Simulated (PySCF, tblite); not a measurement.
# CH₃O−: changes of charge

Wanted: changes of charge for CH₃O− (`[CH2-]O`).

Computed with tblite 0.8.0 and PySCF 2.14.0 and routines of our own; the level stands in each step. Atoms count from 0.

## Step 1: The starting structure

5 atoms, charge -1, multiplicity 1; geometry from: start built from the parent or by distance geometry.

## Step 2: Optimising the geometry with GFN2-xTB

The job: settings as JSON, then the geometry in Å.

```
{"job": {"kind": "relax", "xc": "GFN2-xTB", "basis": "xTB"}, "charge": -1, "multiplicity": 1}
C     -0.443300    -0.007600     0.303700
O      0.774800    -0.533600     0.044300
H     -1.203000    -0.646300    -0.186700
H     -0.563900     1.043500    -0.084200
H      1.452600     0.149800    -0.111400
```

Run with:

```
$ OMP_NUM_THREADS=1 python redox_run.py task.json out
```

This one command runs all jobs of the session in turn.

Output:

```text
step      E/eV     max force
  0    -211.39790    6.595
  1    -211.99297    1.532
  2    -212.05299    0.848
  3    -212.07346    0.374
  4    -212.08263    0.327
  5    -212.08715    0.232
  6    -212.09107    0.154
  7    -212.09263    0.153
  8    -212.09473    0.182
  9    -212.09752    0.243
 10    -212.10095    0.245
 11    -212.10401    0.220
 12    -212.10659    0.191
 13    -212.10931    0.205
 14    -212.11489    0.313
 15    -212.12303    0.459
 16    -212.13201    0.468
 17    -212.13213    1.210
 18    -212.14974    0.187
 19    -212.15305    0.213
 20    -212.15734    0.588
 21    -212.16002    0.213
 22    -212.16159    0.118
 23    -212.16288    0.128
 24    -212.16349    0.112
 25    -212.16458    0.086
 26    -212.16540    0.060
 27    -212.16566    0.027
 28    -212.16567    0.073
 29    -212.16574    0.018
 30    -212.16576    0.017
 31    -212.16579    0.005
```

The steps of the relaxation:

```tsv
step	energy from step 0 (eV)	largest force (eV/Å)
0	0.0000	6.5948
1	-0.5951	1.5321
2	-0.6551	0.8479
3	-0.6756	0.3743
4	-0.6847	0.3274
5	-0.6893	0.2322
6	-0.6932	0.1543
7	-0.6947	0.1527
8	-0.6968	0.1815
9	-0.6996	0.2432
10	-0.7031	0.2455
11	-0.7061	0.2202
12	-0.7087	0.1915
13	-0.7114	0.2048
14	-0.7170	0.3133
15	-0.7251	0.4591
16	-0.7341	0.4682
17	-0.7342	1.2101
18	-0.7518	0.1871
19	-0.7552	0.2130
20	-0.7594	0.5876
21	-0.7621	0.2129
22	-0.7637	0.1177
23	-0.7650	0.1281
24	-0.7656	0.1123
25	-0.7667	0.0862
26	-0.7675	0.0605
27	-0.7678	0.0273
28	-0.7678	0.0734
29	-0.7678	0.0181
30	-0.7679	0.0165
31	-0.7679	0.0046
```

Close pairs (by a distance rule), those that changed most:

```tsv
bond	before (Å)	after (Å)	change (Å)
C0–O1	1.352	1.540	+0.189
C0–H2	1.107	1.137	+0.030
C0–H3	1.127	1.152	+0.025
O1–H4	0.975	0.962	-0.013
```

The next job starts from the end point, and lists it.

## Step 3: Vibrational analysis with GFN2-xTB

The job: settings as JSON, then the geometry in Å.

```
{"job": {"kind": "ir", "xc": "GFN2-xTB", "basis": "xTB"}, "charge": -1, "multiplicity": 1}
C     -0.442286     0.090883     0.358272
O      0.841377    -0.407386    -0.332342
H     -1.200399    -0.668592    -0.016377
H     -0.718809     1.022907    -0.259940
H      1.537361    -0.032106     0.216018
```

Output:

```text
mode    cm-1     km/mol
  1     171.7     86.21
  2     822.9     99.85
  3    1034.9     13.48
  4    1189.9     17.79
  5    1256.6     58.83
  6    1523.9     85.58
  7    2294.8    839.45
  8    2480.7    469.87
  9    3563.4     38.84
ZPE 85.766  H(298)-E 97.640  G(298)-E 25.505 kJ/mol  S 241.94 J/(mol K)
```

The strongest bands and the atoms that carry them (share of the mass-weighted mode):

```tsv
cm⁻¹	km/mol	atoms
172	86.2	H4 69 %, H2 13 %, H3 12 %
823	99.8	C0 50 %, O1 46 %
1190	17.8	H3 81 %, C0 11 %
1257	58.8	H2 44 %, H4 35 %, C0 12 %
1524	85.6	H2 47 %, H3 45 %
2295	839.5	H3 87 %
2481	469.9	H2 89 %
3563	38.8	H4 94 %
```

## Step 4: Geometry optimisation at PBE0-D3(BJ)/ma-def2-SVP

The job: settings as JSON, then the geometry in Å.

```
{"job": {"xc": "PBE0", "basis": "ma-def2-SVP", "d3": "d3bj", "grid": 1, "kind": "geom"}, "charge": -1, "multiplicity": 1}
C     -0.442286     0.090883     0.358272
O      0.841377    -0.407386    -0.332342
H     -1.200399    -0.668592    -0.016377
H     -0.718809     1.022907    -0.259940
H      1.537361    -0.032106     0.216018
```

Output:

```text
step   0  E = -114.83167957  max force = 0.021508
step   1  E = -114.83466504  max force = 0.005657
step   2  E = -114.83493814  max force = 0.003126
step   3  E = -114.83502859  max force = 0.001185
step   4  E = -114.83505462  max force = 0.000826
step   5  E = -114.83506188  max force = 0.000654
step   6  E = -114.83506353  max force = 0.000194
optimisation converged
```

Run time: 3.3 s. Hardware: 1 thread of Arm Neoverse V1, shared host; peak memory 0.26 GiB.

Along the way:

```tsv
step	energy from step 0 (eV)	largest force component (eV/Å)
0	0.0000	1.1060
1	-0.0812	0.2909
2	-0.0887	0.1607
3	-0.0911	0.0609
4	-0.0918	0.0425
5	-0.0920	0.0336
6	-0.0921	0.0100
```

Distances of close pairs at the start and the end, largest changes first:

```tsv
bond	before (Å)	after (Å)	change (Å)
C0–O1	1.540	1.486	-0.055
C0–H3	1.152	1.119	-0.033
C0–H2	1.137	1.119	-0.018
O1–H4	0.962	0.954	-0.008
```

The final coordinates are the input of the step that follows.

```tsv
at the end point	value
point group (found at 0.08 Å tolerance)	Cs
rotational constants (GHz, main isotopes)	172.6, 25.163, 24.881
```

## Step 5: Harmonic vibrations (CH₃O−): PBE0-D3(BJ)/ma-def2-SVP

The job: settings as JSON, then the geometry in Å.

```
{"job": {"xc": "PBE0", "basis": "ma-def2-SVP", "d3": "d3bj", "grid": 2, "kind": "hessian"}, "charge": -1, "multiplicity": 1}
C     -0.358793    -0.190861     0.307931
O      0.762872     0.413130    -0.456526
H     -0.420068    -1.254585    -0.033545
H     -1.289510     0.285294    -0.091449
H      1.321855     0.753238     0.237422
```

Output:

```text
coarse grid: 4032 points
cycle   1  E = -114.6939383677  dE =  2.858e-02  |g| = 6.573e-01  |ddm| = 2.011e+00
cycle   2  E = -114.4559503788  dE =  2.380e-01  |g| = 1.211e+00  |ddm| = 2.417e+00
cycle   3  E = -114.8123117642  dE = -3.564e-01  |g| = 3.263e-02  |ddm| = 1.682e+00
cycle   4  E = -114.8125761104  dE = -2.643e-04  |g| = 1.373e-02  |ddm| = 6.834e-02
cycle   5  E = -114.8126113523  dE = -3.524e-05  |g| = 7.170e-03  |ddm| = 1.632e-02
cycle   6  E = -114.8126214015  dE = -1.005e-05  |g| = 2.359e-03  |ddm| = 9.124e-03
cycle   7  E = -114.8126230358  dE = -1.634e-06  |g| = 2.366e-04  |ddm| = 2.907e-03
final grid: 38536 points
cycle   8  E = -114.8350513964  dE = -5.015e-06  |g| = 7.270e-03  |ddm| = 1.859e-02
cycle   9  E = -114.8350323320  dE =  1.906e-05  |g| = 1.204e-02  |ddm| = 1.602e-02
cycle  10  E = -114.8350630086  dE = -3.068e-05  |g| = 1.923e-04  |ddm| = 9.170e-03
cycle  11  E = -114.8350630188  dE = -1.029e-08  |g| = 1.631e-04  |ddm| = 8.305e-04
cycle  12  E = -114.8350630268  dE = -7.952e-09  |g| = 4.193e-05  |ddm| = 4.559e-04
cycle  13  E = -114.8350630278  dE = -1.039e-09  |g| = 6.993e-06  |ddm| = 3.596e-04
cycle  14  E = -114.8350630279  dE = -5.565e-11  |g| = 1.135e-06  |ddm| = 1.024e-04
converged SCF energy = -114.8350630279

mode    cm-1
  1     386.4
  2     847.6
  3     963.6
  4    1176.8
  5    1188.1
  6    1443.0
  7    2865.4
  8    2910.6
  9    3987.8
ZPE 94.321  H(298)-E 105.480  G(298)-E 35.257 kJ/mol  S 235.53 J/(mol K)
```

Wall time 7.7 s (1 thread of Arm Neoverse V1, shared host); peak memory 0.61 GiB.

Zero-point energy 94.32 kJ/mol (xTB gave 85.77).

## Step 6: Single point (CH₃O−): M06-2X/ma-def2-TZVP

Geometry: PBE0-D3(BJ)/ma-def2-SVP.

The job: settings as JSON, then the geometry in Å.

```
{"job": {"kind": "sp", "xc": "M06-2X", "basis": "ma-def2-TZVP", "grid": 3}, "charge": -1, "multiplicity": 1}
C     -0.358793    -0.190861     0.307931
O      0.762872     0.413130    -0.456526
H     -0.420068    -1.254585    -0.033545
H     -1.289510     0.285294    -0.091449
H      1.321855     0.753238     0.237422
```

Output:

```text
coarse grid: 17776 points
cycle   1  E = -114.9401699934  dE =  1.067e-02  |g| = 6.328e-01  |ddm| = 1.445e+00
cycle   2  E = -114.8607829880  dE =  7.939e-02  |g| = 9.255e-01  |ddm| = 1.957e+00
cycle   3  E = -115.0428604795  dE = -1.821e-01  |g| = 3.468e-02  |ddm| = 1.294e+00
cycle   4  E = -115.0432280629  dE = -3.676e-04  |g| = 1.284e-02  |ddm| = 7.205e-02
cycle   5  E = -115.0432748749  dE = -4.681e-05  |g| = 7.251e-03  |ddm| = 2.710e-02
cycle   6  E = -115.0432885045  dE = -1.363e-05  |g| = 2.325e-03  |ddm| = 9.499e-03
cycle   7  E = -115.0432911411  dE = -2.637e-06  |g| = 3.825e-04  |ddm| = 6.934e-03
final grid: 57624 points
cycle   8  E = -115.0435181351  dE = -3.442e-06  |g| = 9.667e-04  |ddm| = 7.715e-03
cycle   9  E = -115.0435182199  dE = -8.477e-08  |g| = 1.138e-03  |ddm| = 2.755e-03
cycle  10  E = -115.0435184451  dE = -2.252e-07  |g| = 1.223e-04  |ddm| = 8.237e-04
cycle  11  E = -115.0435184652  dE = -2.006e-08  |g| = 3.688e-05  |ddm| = 1.328e-03
cycle  12  E = -115.0435184677  dE = -2.468e-09  |g| = 2.470e-05  |ddm| = 4.595e-04
converged SCF energy = -115.0435184677
```

Wall time 2.2 s (1 thread of Arm Neoverse V1, shared host); peak memory 0.39 GiB.

## Step 7: Single point (CH3O radical): M06-2X/ma-def2-TZVP

Geometry: PBE0-D3(BJ)/ma-def2-SVP, that of another charge or spin state.

The job: settings as JSON, then the geometry in Å.

```
{"job": {"kind": "sp", "xc": "M06-2X", "basis": "ma-def2-TZVP", "grid": 3}, "charge": 0, "multiplicity": 2}
C     -0.358793    -0.190861     0.307931
O      0.762872     0.413130    -0.456526
H     -0.420068    -1.254585    -0.033545
H     -1.289510     0.285294    -0.091449
H      1.321855     0.753238     0.237422
```

Output:

```text
final grid: 57624 points
cycle   1  E = -114.9910459955  dE = -2.936e-02  |g| = 2.662e-01  |ddm| = 4.714e-01
cycle   2  E = -115.0021278069  dE = -1.108e-02  |g| = 2.164e-01  |ddm| = 2.981e-01
cycle   3  E = -115.0250299525  dE = -2.290e-02  |g| = 3.392e-02  |ddm| = 1.400e-01
cycle   4  E = -115.0254515427  dE = -4.216e-04  |g| = 9.873e-03  |ddm| = 1.872e-02
cycle   5  E = -115.0255455118  dE = -9.397e-05  |g| = 2.497e-03  |ddm| = 1.370e-02
cycle   6  E = -115.0255579107  dE = -1.240e-05  |g| = 8.310e-04  |ddm| = 5.984e-03
cycle   7  E = -115.0255589528  dE = -1.042e-06  |g| = 2.118e-04  |ddm| = 1.729e-03
cycle   8  E = -115.0255590305  dE = -7.773e-08  |g| = 6.527e-05  |ddm| = 4.216e-04
cycle   9  E = -115.0255590386  dE = -8.048e-09  |g| = 1.978e-05  |ddm| = 1.631e-04
converged SCF energy = -115.0255590386
```

Run time: 4.3 s. Hardware: 1 thread of Arm Neoverse V1, shared host; peak memory 0.39 GiB.

## Step 8: Geometry optimisation at PBE0-D3(BJ)/ma-def2-SVP

This step treats CH3O radical, labelled `[CH2]O` (the label fixes atoms and charge, not where charge and spin sit).

The job: settings as JSON, then the geometry in Å.

```
{"job": {"xc": "PBE0", "basis": "ma-def2-SVP", "d3": "d3bj", "grid": 1, "kind": "geom"}, "charge": 0, "multiplicity": 2}
C     -0.420801    -0.122482     0.074950
O      0.598116     0.731103    -0.235987
H     -0.207475    -1.144285     0.327391
H     -1.369058     0.163389    -0.331823
H      1.432818     0.384196     0.094930
```

Output:

```text
step   0  E = -114.85202951  max force = 0.015427
step   1  E = -114.84718820  max force = 0.022741
step   2  E = -114.85189959  max force = 0.007514
step   3  E = -114.85240277  max force = 0.006360
step   4  E = -114.85263183  max force = 0.003331
step   5  E = -114.85266731  max force = 0.001292
step   6  E = -114.85268203  max force = 0.000215
optimisation converged
```

Run time: 4.7 s. Hardware: 1 thread of Arm Neoverse V1, shared host; peak memory 0.39 GiB.

Step by step: (the energy doesn't fall at every step)

```tsv
step	energy from step 0 (eV)	largest force component (eV/Å)
0	0.0000	0.7933
1	0.1317	1.1694
2	0.0035	0.3864
3	-0.0102	0.3270
4	-0.0164	0.1713
5	-0.0174	0.0664
6	-0.0178	0.0111
```

Distances of close pairs at the start and the end, largest changes first:

```tsv
bond	before (Å)	after (Å)	change (Å)
C0–H2	1.074	1.094	+0.020
C0–H3	1.071	1.091	+0.020
C0–O1	1.365	1.352	-0.013
O1–H4	0.963	0.962	-0.001
```

The next job starts from the end point, and lists it.

```tsv
at the end point	value
point group (found at 0.08 Å tolerance)	C1
rotational constants (GHz, main isotopes)	192.0, 30.303, 26.404
dipole moment (D)	1.65
⟨S²⟩	0.754
```

## Step 9: Harmonic vibrations (CH3O radical, [CH2]O): PBE0-D3(BJ)/ma-def2-SVP

The job: settings as JSON, then the geometry in Å.

```
{"job": {"xc": "PBE0", "basis": "ma-def2-SVP", "d3": "d3bj", "grid": 2, "kind": "hessian"}, "charge": 0, "multiplicity": 2}
C     -0.408482    -0.045590     0.150160
O      0.628150     0.594275    -0.437035
H     -0.263081    -1.061438     0.529865
H     -1.389659     0.296765    -0.180879
H      1.463186     0.226092    -0.132903
```

Output:

```text
coarse grid: 4032 points
cycle   1  E = -114.7909724308  dE =  1.005e-01  |g| = 3.208e-01  |ddm| = 1.484e+00
cycle   2  E = -114.7464965344  dE =  4.448e-02  |g| = 4.739e-01  |ddm| = 5.945e-01
cycle   3  E = -114.8303147960  dE = -8.382e-02  |g| = 4.101e-02  |ddm| = 3.548e-01
cycle   4  E = -114.8310075055  dE = -6.927e-04  |g| = 1.186e-02  |ddm| = 4.183e-02
cycle   5  E = -114.8310905111  dE = -8.301e-05  |g| = 4.525e-03  |ddm| = 1.522e-02
cycle   6  E = -114.8311052514  dE = -1.474e-05  |g| = 9.340e-04  |ddm| = 6.452e-03
cycle   7  E = -114.8311066038  dE = -1.352e-06  |g| = 2.352e-04  |ddm| = 2.374e-03
final grid: 38536 points
cycle   8  E = -114.8526701969  dE = -9.222e-06  |g| = 3.777e-03  |ddm| = 8.277e-03
cycle   9  E = -114.8526635646  dE =  6.632e-06  |g| = 5.672e-03  |ddm| = 6.178e-03
cycle  10  E = -114.8526759395  dE = -1.237e-05  |g| = 3.698e-04  |ddm| = 3.714e-03
cycle  11  E = -114.8526760035  dE = -6.404e-08  |g| = 4.581e-05  |ddm| = 3.492e-04
cycle  12  E = -114.8526760054  dE = -1.870e-09  |g| = 1.280e-05  |ddm| = 8.270e-05
cycle  13  E = -114.8526760056  dE = -2.204e-10  |g| = 3.539e-06  |ddm| = 3.856e-05
cycle  14  E = -114.8526760056  dE = -1.842e-11  |g| = 7.255e-07  |ddm| = 1.010e-05
converged SCF energy = -114.8526760056

mode    cm-1
  1     412.8
  2     552.1
  3    1043.3
  4    1259.5
  5    1335.9
  6    1475.2
  7    3152.6
  8    3307.4
  9    3905.7
ZPE 98.361  H(298)-E 109.707  G(298)-E 37.945 kJ/mol  S 240.69 J/(mol K)
```

It took 14 s on 1 thread of Arm Neoverse V1, shared host; peak memory 0.68 GiB.

Zero-point energy 98.36 kJ/mol (xTB gave 93.31).

## Step 10: Single point (CH₃O−): M06-2X/ma-def2-TZVP

Geometry: PBE0-D3(BJ)/ma-def2-SVP, that of another charge or spin state.

The job: settings as JSON, then the geometry in Å.

```
{"job": {"kind": "sp", "xc": "M06-2X", "basis": "ma-def2-TZVP", "grid": 3}, "charge": -1, "multiplicity": 1}
C     -0.408482    -0.045590     0.150160
O      0.628150     0.594275    -0.437035
H     -0.263081    -1.061438     0.529865
H     -1.389659     0.296765    -0.180879
H      1.463186     0.226092    -0.132903
```

Output:

```text
coarse grid: 17776 points
cycle   1  E = -114.8884715924  dE =  2.557e-01  |g| = 6.734e-01  |ddm| = 1.599e+00
cycle   2  E = -114.3689341521  dE =  5.195e-01  |g| = 1.374e+00  |ddm| = 5.993e+01
cycle   3  E = -114.9959648213  dE = -6.270e-01  |g| = 2.264e-01  |ddm| = 5.992e+01
cycle   4  E = -115.0154782597  dE = -1.951e-02  |g| = 1.008e-01  |ddm| = 5.692e-01
cycle   5  E = -115.0178424767  dE = -2.364e-03  |g| = 2.208e-02  |ddm| = 1.880e-01
cycle   6  E = -115.0179850098  dE = -1.425e-04  |g| = 2.216e-02  |ddm| = 1.157e-01
cycle   7  E = -115.0181209149  dE = -1.359e-04  |g| = 1.010e-02  |ddm| = 5.063e-02
cycle   8  E = -115.0181642879  dE = -4.337e-05  |g| = 2.079e-03  |ddm| = 7.295e-02
cycle   9  E = -115.0181702896  dE = -6.002e-06  |g| = 7.451e-04  |ddm| = 4.035e-02
final grid: 57624 points
cycle  10  E = -115.0183212559  dE = -4.926e-06  |g| = 1.780e-03  |ddm| = 2.057e-02
cycle  11  E = -115.0183226504  dE = -1.395e-06  |g| = 2.591e-03  |ddm| = 2.705e-02
cycle  12  E = -115.0183250729  dE = -2.422e-06  |g| = 4.834e-04  |ddm| = 7.610e-03
cycle  13  E = -115.0183271455  dE = -2.073e-06  |g| = 4.491e-04  |ddm| = 3.048e-02
cycle  14  E = -115.0183289011  dE = -1.756e-06  |g| = 2.713e-04  |ddm| = 3.557e-02
cycle  15  E = -115.0183303442  dE = -1.443e-06  |g| = 8.884e-05  |ddm| = 6.394e-02
cycle  16  E = -115.0183303894  dE = -4.518e-08  |g| = 3.728e-05  |ddm| = 7.708e-03
cycle  17  E = -115.0183304037  dE = -1.431e-08  |g| = 1.494e-05  |ddm| = 5.295e-03
cycle  18  E = -115.0183304054  dE = -1.755e-09  |g| = 5.841e-06  |ddm| = 5.777e-04
converged SCF energy = -115.0183304054
```

Wall time 3.2 s (1 thread of Arm Neoverse V1, shared host); peak memory 0.39 GiB.

(Part 1 of 3 ends here.)
